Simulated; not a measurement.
# FH4Si2: search for lower mean-field states in Python

A script is to give a search for lower mean-field states; the system is FH4Si2.

Computed with an electronic-structure code, driven from Python. Level of theory: Hartree-Fock/def2-SVP.

### 1 The system

Bond lengths: F1–Si2 1.589 Å, Si2–Si3 2.264 Å, Si2–H4 1.490 Å, Si2–H5 1.489 Å, Si3–H6 1.508 Å, Si3–H7 1.519 Å. Angles: F1–Si2–Si3 109.5°, F1–Si2–H4 110.3°, F1–Si2–H5 111.5°, Si3–Si2–H4 107.6°, Si3–Si2–H5 110.1°, H4–Si2–H5 107.8°, Si2–Si3–H6 114.3°, Si2–Si3–H7 114.7°, H6–Si3–H7 108.0°.

No structure file is read: the coordinates are typed or built in the script.

### 2 The script

states.py

```python
"""Does a wider search find a lower mean-field state of FH4Si2?"""

import logging
import sys

import dft
import numpy as np

logging.basicConfig(stream=sys.stdout, format="[%(levelname)s] %(message)s")
log = logging.getLogger("run")
log.setLevel(logging.INFO)

geometry_ang = [
    ("F", (-1.8192, -0.6041, 0.4188)),
    ("Si", (-0.7285, -0.0765, -0.6091)),
    ("Si", (1.2387, 0.2289, 0.4688)),
    ("H", (-0.5008, -1.0836, -1.6834)),
    ("H", (-1.1582, 1.1927, -1.2592)),
    ("H", (1.2058, 1.3017, 1.5277)),
    ("H", (1.8235, -1.027, 1.0907)),
]
geometry = dft.Crystal.molecule()
for symbol, xyz in geometry_ang:
    geometry = geometry.atom(symbol, xyz)
symbols = [site.symbol for site in geometry.cartesian_sites]

start = np.array([site.position_ang for site in geometry.cartesian_sites])
for factor in [1.0, 1.25, 1.6]:
    xyz = (start - start.mean(axis=0)) * factor
    scaled = dft.Crystal.molecule()
    for symbol, place in zip(symbols, xyz):
        scaled = scaled.atom(symbol, place.tolist())
    calculation = scaled.calculation().basis(gaussian="def2-SVP").functional("hf").spin("collinear", total=1)
    for search in ("off", "standard"):
        try:
            summary = calculation.scf(lower_state_search=search).run(threads=1).report
        except dft.DftError as error:
            log.info(f"x{factor} search {search}: {type(error).__name__}")
            continue
        state = summary["mean_field"]["state"]
        log.info(f"all distances x{factor}, search {search:8s} E = {summary['free_energy_ev']:.5f} eV  <S^2> = {abs(state['spin_squared']):.3f}  other states met: {len(summary['mean_field']['others'])}")
```

### 3 The input behind the calls

The package turns the script's settings into the engine's input (first run):

```yaml
crystal:
  periodic: [false, false, false]
  atoms:
    - { symbol: F, position_ang: [-1.8279571428571428, -0.5944, 0.4253285714285715] }
    - { symbol: Si, position_ang: [-0.7372571428571428, -0.06680000000000005, -0.6025714285714285] }
    - { symbol: Si, position_ang: [1.229942857142857, 0.23859999999999995, 0.4753285714285715] }
    - { symbol: H, position_ang: [-0.5095571428571428, -1.0738999999999999, -1.6768714285714286] }
    - { symbol: H, position_ang: [-1.1669571428571428, 1.2024000000000001, -1.2526714285714287] }
    - { symbol: H, position_ang: [1.197042857142857, 1.3114000000000001, 1.5342285714285715] }
    - { symbol: H, position_ang: [1.814742857142857, -1.0172999999999999, 1.0972285714285714] }
basis:
  gaussian:
    orbitals: def2-SVP
hamiltonian:
  xc: hf
magnetization:
  spin_polarized: true
  initial_magnetization: 1.0
scf:
  lower_state_search: "off"
```

### 4 Launch

Run with:

```console
$ python states.py
```

The program printed:

```text
[INFO] all distances x1.0, search off      E = -18486.71144 eV  <S^2> = 0.758  other states met: 0
[INFO] all distances x1.0, search standard E = -18486.71144 eV  <S^2> = 0.758  other states met: 0
[INFO] all distances x1.25, search off      E = -18480.76431 eV  <S^2> = 0.778  other states met: 0
[INFO] all distances x1.25, search standard E = -18480.76431 eV  <S^2> = 0.778  other states met: 0
[INFO] all distances x1.6, search off      E = -18472.61043 eV  <S^2> = 3.236  other states met: 0
[INFO] all distances x1.6, search standard E = -18472.61043 eV  <S^2> = 3.236  other states met: 12
```

Run time: 19 s. Hardware: 1 thread of Arm Neoverse V1, shared host; peak memory 0.24 GiB.

### 5 Inputs of later runs

The engine's inputs for some of the other runs:

Run 2, against run 1:

```diff
@@ -20 +20 @@
-  lower_state_search: "off"
+  lower_state_search: standard
```

Run 3, against run 1:

```diff
@@ -4,7 +4,7 @@
-    - { symbol: F, position_ang: [-1.8279571428571428, -0.5944, 0.4253285714285715] }
-    - { symbol: Si, position_ang: [-0.7372571428571428, -0.06680000000000005, -0.6025714285714285] }
-    - { symbol: Si, position_ang: [1.229942857142857, 0.23859999999999995, 0.4753285714285715] }
-    - { symbol: H, position_ang: [-0.5095571428571428, -1.0738999999999999, -1.6768714285714286] }
-    - { symbol: H, position_ang: [-1.1669571428571428, 1.2024000000000001, -1.2526714285714287] }
-    - { symbol: H, position_ang: [1.197042857142857, 1.3114000000000001, 1.5342285714285715] }
-    - { symbol: H, position_ang: [1.814742857142857, -1.0172999999999999, 1.0972285714285714] }
+    - { symbol: F, position_ang: [-2.2849464285714287, -0.7430000000000001, 0.5316607142857144] }
+    - { symbol: Si, position_ang: [-0.9215714285714285, -0.08350000000000007, -0.7532142857142856] }
+    - { symbol: Si, position_ang: [1.5374285714285714, 0.29824999999999996, 0.5941607142857144] }
+    - { symbol: H, position_ang: [-0.6369464285714286, -1.3423749999999999, -2.0960892857142857] }
+    - { symbol: H, position_ang: [-1.4586964285714286, 1.5030000000000001, -1.5658392857142858] }
+    - { symbol: H, position_ang: [1.4963035714285713, 1.63925, 1.9177857142857144] }
+    - { symbol: H, position_ang: [2.2684285714285712, -1.2716249999999998, 1.3715357142857143] }
```

Run 5, against run 1:

```diff
@@ -4,7 +4,7 @@
-    - { symbol: F, position_ang: [-1.8279571428571428, -0.5944, 0.4253285714285715] }
-    - { symbol: Si, position_ang: [-0.7372571428571428, -0.06680000000000005, -0.6025714285714285] }
-    - { symbol: Si, position_ang: [1.229942857142857, 0.23859999999999995, 0.4753285714285715] }
-    - { symbol: H, position_ang: [-0.5095571428571428, -1.0738999999999999, -1.6768714285714286] }
-    - { symbol: H, position_ang: [-1.1669571428571428, 1.2024000000000001, -1.2526714285714287] }
-    - { symbol: H, position_ang: [1.197042857142857, 1.3114000000000001, 1.5342285714285715] }
-    - { symbol: H, position_ang: [1.814742857142857, -1.0172999999999999, 1.0972285714285714] }
+    - { symbol: F, position_ang: [-2.9247314285714285, -0.9510400000000001, 0.6805257142857144] }
+    - { symbol: Si, position_ang: [-1.1796114285714285, -0.10688000000000009, -0.9641142857142857] }
+    - { symbol: Si, position_ang: [1.9679085714285713, 0.38175999999999993, 0.7605257142857145] }
+    - { symbol: H, position_ang: [-0.8152914285714286, -1.7182399999999998, -2.682994285714286] }
+    - { symbol: H, position_ang: [-1.8671314285714287, 1.9238400000000002, -2.004274285714286] }
+    - { symbol: H, position_ang: [1.9152685714285713, 2.09824, 2.4547657142857147] }
+    - { symbol: H, position_ang: [2.903588571428571, -1.6276799999999998, 1.7555657142857144] }
```

### 6 What each run gave

From the records of these 6 runs:

```tsv
run	search	energy from run 1 (eV)	<S²>	SCF cycles	CPU time (s)
1	off	0.0000	0.76	11	0.48
2	standard	0.0000	0.76	11	0.69
3	off	5.9471	0.78	16	0.61
4	standard	5.9471	0.78	106	2.4
5	off	14.1010	3.24	24	0.81
6	standard	14.1010	3.24	638	14
```

### 7 Outcome

| quantity | value |
| --- | --- |
| lower state found by the search | none |
| runs compared | 6 |

The search finds no state below that of the single start. In CPU time, run 6 cost about 30 times as much as run 1. Reading the output:
- The count of other states can hold repeated and symmetry-equivalent ends of the search; scaling all distances is a test, and for more than two atoms no physical path.
- The geometry comes from a force field and isn't relaxed at this level.
- The species is open-shell (spin multiplicity 2).
- The expectation value of S² is noticeably off S(S+1) in at least one run, so that state is spin-contaminated.
